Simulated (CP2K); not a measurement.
# MgH (SMILES [MgH]) at UHF/3-21G

What is the vertical ionisation energy of MgH at UHF/3-21G? 

The calculation is run with CP2K 2026.2.

2 further runs of the same task are left out: 2 set aside as unsound or not needed.

### Step 1. The system as given

MgH: 2 atoms, total charge 0, spin state doublet. SMILES: `[MgH]`. Geometry: relaxed at PBE0-D4/def2-TZVP.

Bond lengths: Mg1–H2 1.743 Å.

### Step 2. The energy at UHF/3-21G

File job.inp:

```
&GLOBAL
  PROJECT_NAME job
  RUN_TYPE ENERGY
  PRINT_LEVEL MEDIUM
&END
&FORCE_EVAL
  METHOD QS
  &DFT
    BASIS_SET_FILE_NAME ./3_21g.basis
    POTENTIAL_FILE_NAME POTENTIAL
    MULTIPLICITY 2
    LSD T
    &QS
      METHOD GAPW
      EPS_DEFAULT 1.0E-10
    &END
    &MGRID
      CUTOFF 280
      REL_CUTOFF 50
      NGRIDS 4
    &END
    &POISSON
      PERIODIC NONE
      POISSON_SOLVER MULTIPOLE
    &END
    &SCF
      SCF_GUESS ATOMIC
      EPS_SCF 1.0E-07
      MAX_SCF 150
      ADDED_MOS 3
      &DIAGONALIZATION
        ALGORITHM STANDARD
      &END
      &MIXING
        METHOD DIRECT_P_MIXING
        ALPHA 0.4
      &END
    &END
    &XC
      &XC_FUNCTIONAL NONE
      &END
      &HF
        FRACTION 1
        &SCREENING
          EPS_SCHWARZ 1.0E-10
        &END
        &MEMORY
          MAX_MEMORY 1050
        &END
      &END
    &END
    &PRINT
      &MOMENTS
        PERIODIC F
        REFERENCE COM
        MAX_MOMENT 1
      &END
      &MO ON
        ENERGIES T
        OCCUPATION_NUMBERS T
        NDIGITS 6
        &EACH
          QS_SCF 0
        &END
        ADD_LAST NUMERIC
      &END
      &LOWDIN ON
      &END
      &HIRSHFELD OFF
      &END
    &END
  &END
  &SUBSYS
    &CELL
      ABC 10.9 9.9 10.2
      PERIODIC NONE
    &END
    &COORD
      UNIT bohr
      Mg    -1.4034429     0.4607719    -0.7289052
      H      1.4034429    -0.4607719     0.7289052
    &END
    &TOPOLOGY
      &CENTER_COORDINATES
      &END
    &END
    &KIND Mg
      BASIS_SET 3-21G
      POTENTIAL ALL
      LEBEDEV_GRID 194
      RADIAL_GRID 100
    &END
    &KIND H
      BASIS_SET 3-21G
      POTENTIAL ALL
      LEBEDEV_GRID 194
      RADIAL_GRID 100
    &END
  &END
&END
```

On the command line:

```console
$ OMP_NUM_THREADS=1 cp2k.psmp job.inp > job.out
```

Log:

```text
CP2K| version string:                                       CP2K version 2026.2
[...]
 GLOBAL| Method name                                                        CP2K
[...]
 GLOBAL| Run type                                                         ENERGY
[...]
 DFT| Spin unrestricted (spin-polarized) Kohn-Sham calculation               UKS
 DFT| Multiplicity                                                             2
[...]
 DFT| Charge                                                                   0
[...]
 QS| Method:                                                                GAPW
[...]
 QS| Density cutoff [a.u.]:                                                140.0
[...]
 QS| Relative density cutoff [a.u.]:                                        25.0
[...]
                             - Atoms:                                          2
[...]
                             - Spherical basis functions:                     15
[...]
 Number of electrons:                                                          7
[...]
     1 P_Mix/Diag. 0.40E+00    0.4     0.27028083      -199.0210404770 -1.99E+02
[...]
    21 DIIS/Diag.  0.15E-06    0.3     0.00000006      -199.0034914416  1.14E-13
  *** SCF run converged in    21 steps ***
[...]
  Overlap energy of the core charge distribution:               0.00000000000000
  Self energy of the core charge distribution:               -193.97619377716555
  Core Hamiltonian energy:                                    -19.46067714931452
  Hartree energy:                                              20.84275588730537
  Exchange-correlation energy:                                  0.00000000000000
  Hartree-Fock Exchange energy:                               -16.36642013643642
[...]
  Ideal and single determinant S**2 :                    0.750000       0.761841
[...]
                     Mulliken Population Analysis
 #  Atom  Element  Kind  Atomic population (alpha,beta) Net charge  Spin moment
       1     Mg       1         6.256979     5.471931     0.271090     0.785048
       2     H        2         0.743021     0.528069    -0.271090     0.214952
 # Total charge and spin        7.000000     6.000000    -0.000000     1.000000
[...]
  Dipole moment [Debye]
    X= -0.1132226E+01 Y=  0.3681271E+00 Z= -0.5832267E+00  Total=      1.3257480
 ENERGY| Total FORCE_EVAL ( QS ) energy [hartree]           -199.003491441617626
[...]
```

Run time: 8.4 s. Hardware: 1 thread of Arm Neoverse V2, shared host; peak memory 0.6 GiB.

### Step 3. The singlet cation, same level

File job.inp:

```
&force_eval
  method QS
  &dft
    basis_set_file_name ./3_21g.basis
    potential_file_name POTENTIAL
    charge 1
    &qs
      method GAPW
      eps_default 1.0E-10
    &end qs
    &mgrid
      cutoff 280
      rel_cutoff 50
      ngrids 4
    &end mgrid
    &poisson
      periodic NONE
      poisson_solver MULTIPOLE
    &end poisson
    &scf
      scf_guess ATOMIC
      eps_scf 1.0E-07
      max_scf 150
      added_mos 5
      &diagonalization
        algorithm STANDARD
      &end diagonalization
      &mixing
        method DIRECT_P_MIXING
        alpha 0.4
      &end mixing
    &end scf
    &xc
      &xc_functional NONE
      &end xc_functional
      &hf
        fraction 1
        &screening
          eps_schwarz 1.0E-10
        &end screening
        &memory
          max_memory 1050
        &end memory
      &end hf
    &end xc
    &print
      &moments
        periodic F
        reference COM
        max_moment 1
      &end moments
      &mo ON
        energies T
        occupation_numbers T
        ndigits 6
        &each
          qs_scf 0
        &end each
        add_last NUMERIC
      &end mo
      &lowdin ON
      &end lowdin
      &hirshfeld OFF
      &end hirshfeld
      &mo_molden ON
        ndigits 8
      &end mo_molden
    &end print
  &end dft
  &subsys
    &cell
      abc 10.9 9.9 10.2
      periodic NONE
    &end cell
    &coord
      Mg    -0.742670     0.243830    -0.385720
      H      0.742670    -0.243830     0.385720
    &end coord
    &topology
      &center_coordinates
      &end center_coordinates
    &end topology
    &kind Mg
      basis_set 3-21G
      potential ALL
      lebedev_grid 194
      radial_grid 100
    &end kind
    &kind H
      basis_set 3-21G
      potential ALL
      lebedev_grid 194
      radial_grid 100
    &end kind
  &end subsys
&end force_eval

&global
  project_name job
  run_type ENERGY
  print_level MEDIUM
&end global
```

On the command line:

```console
$ OMP_NUM_THREADS=1 cp2k.psmp -i job.inp > job.out 2>&1
```

Log:

```text
CP2K| version string:                                       CP2K version 2026.2
[...]
 GLOBAL| Method name                                                        CP2K
[...]
 GLOBAL| Run type                                                         ENERGY
[...]
 DFT| Spin restricted Kohn-Sham (RKS) calculation                            RKS
 DFT| Multiplicity                                                             1
[...]
 DFT| Charge                                                                   1
[...]
 QS| Method:                                                                GAPW
[...]
 QS| Density cutoff [a.u.]:                                                140.0
[...]
 QS| Relative density cutoff [a.u.]:                                        25.0
[...]
                             - Atoms:                                          2
[...]
                             - Spherical basis functions:                     15
[...]
 Number of electrons:                                                         12
[...]
     1 P_Mix/Diag. 0.40E+00    0.3     0.72231257      -189.2538508051 -1.89E+02
[...]
    13 DIIS/Diag.  0.35E-07    0.2     0.00000001      -198.7527830566  1.42E-13
  *** SCF run converged in    13 steps ***
[...]
  Overlap energy of the core charge distribution:               0.00000000000000
  Self energy of the core charge distribution:               -193.97619377716555
  Core Hamiltonian energy:                                    -19.74972740694296
  Hartree energy:                                              21.17453019368742
  Exchange-correlation energy:                                  0.00000000000000
  Hartree-Fock Exchange energy:                               -16.15813128590131
[...]
                     Mulliken Population Analysis
 #  Atom  Element  Kind  Atomic population                           Net charge
       1     Mg       1         10.908677                              1.091323
       2     H        2          1.091323                             -0.091323
 # Total charge                             12.000000                  1.000000
[...]
  Dipole moment [Debye]
    X= -0.3583098E+01 Y=  0.1182946E+01 Z= -0.1867843E+01  Total=      4.2103193
 ENERGY| Total FORCE_EVAL ( QS ) energy [hartree]           -198.752783056564141
[...]
```

Wall time 3.9 s (1 thread of Arm Neoverse V2, shared host); peak memory 0.57 GiB.

### Step 4. What came out

At UHF/3-21G:

| quantity | value |
| --- | --- |
| doublet MgH: total energy | -199.00349 Eh |
| doublet MgH: dipole moment | 1.33 D |
| doublet MgH: HOMO energy (highest over α and β) | -6.97 eV |
| doublet MgH: LUMO energy (lowest over α and β) | 0.86 eV |
| doublet MgH: ⟨S²⟩ | 0.762 |
| singlet cation: total energy | -198.75278 Eh |
| singlet cation: HOMO energy | -16.55 eV |
| singlet cation: LUMO energy | -6.67 eV |
| singlet cation: HOMO–LUMO gap | 9.88 eV |
| vertical ionisation energy (to the singlet cation) | 6.822 eV |

The vertical ionisation energy comes to 6.82 eV (157 kcal/mol). 
